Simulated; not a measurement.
**Insertion of a divalent centre (a silylene, a carbene or their kin)**

Start structure (Si2NH7, closed shell), relaxed at PBE0-D4/def2-TZVP:

```tsv
atom	x (Å)	y (Å)	z (Å)
Si1	-1.2789	-0.7199	0.0356
Si2	0.9785	-0.9857	0.7358
H3	-1.5766	1.5020	-1.1981
N4	-0.7531	0.9324	-1.0325
H5	-1.5353	0.1943	1.2306
H6	1.0829	-1.6149	2.0845
H7	1.8238	-1.8093	-0.1828
H8	1.6941	0.3388	0.8186
H9	-0.0567	1.4986	-0.5551
H10	-0.3785	0.6637	-1.9365
```

The step: Si₂H₄ ([SiH][SiH3]) + NH₃ → Si₂NH₇ ([NH2][SiH2][SiH3]); bonds formed: Si1–H3; dative contacts that become bonds: Si1–N4; bonds broken: H3–N4. Program: an electronic-structure code. Basis: def2-TZVPP and def2-QZVPP. Cores are frozen in the correlated methods. Extrapolation: Hartree–Fock as exp(−7.88 √X), correlation as X^−2.97. Energies below are by CCSD(T) at an estimated basis limit (MP2 extrapolated from triple and quadruple zeta, plus CCSD(T) − MP2 in triple zeta).

(1) What are the electronic barrier and the energy of the step, from the start structure to the end structure? (To be estimated.)

No T1 diagnostic of these runs exceeds 0.015. The restricted Hartree–Fock reference is unstable towards an unrestricted one at one or more of these structures.

Answers

(1) By the calculation: Barrier 38.76 kcal/mol; step energy -32.88 kcal/mol (downhill); reverse barrier, their difference, 71.64 kcal/mol. Barrier and step energy count from the start structure, the reverse barrier from the end structure.

The saddle point: One imaginary mode of 1589i cm⁻¹.
```tsv
pair	start (Å)	saddle (Å)	end (Å)
Si1–H3	2.56	1.62	1.49
Si1–N4	2.04	1.89	1.73
H3–N4	1.01	1.37	2.60
```

Zero-point energy (harmonic, PBE0-D4): ZPE is 44.90 kcal/mol at the start and 40.51 kcal/mol at the saddle, so the barrier goes from 38.76 to 34.38 kcal/mol.

First-order rate constant out of the start structure at 498 K by transition-state theory, with harmonic vibrational free energies alone and no tunnelling: ΔA‡ = 34.51 kcal/mol, so k = (kB T/h) exp(−ΔA‡/kB T) ≈ 10^-2 s⁻¹ (an order of magnitude at best: rotation, the number of equivalent paths and anharmonicity are left out).

Losses and insertions of silylenes and their heavier kin drive the gas-phase chemistry of silicon and germanium vapour deposition.

Labels in which every atom is bracketed show which atoms are joined, not bond orders.

For scale, one of the runs: CCSD(T)/def2-TZVPP, 213 basis functions, launched by `dft run in.yaml --threads 2 --pin off --events-out ev --progress --plain --max-ram 4352MiB`. Hardware: 2 CPU threads of an Arm Neoverse V1, shared host. Wall time 64 s; peak host memory 2.8 GiB.
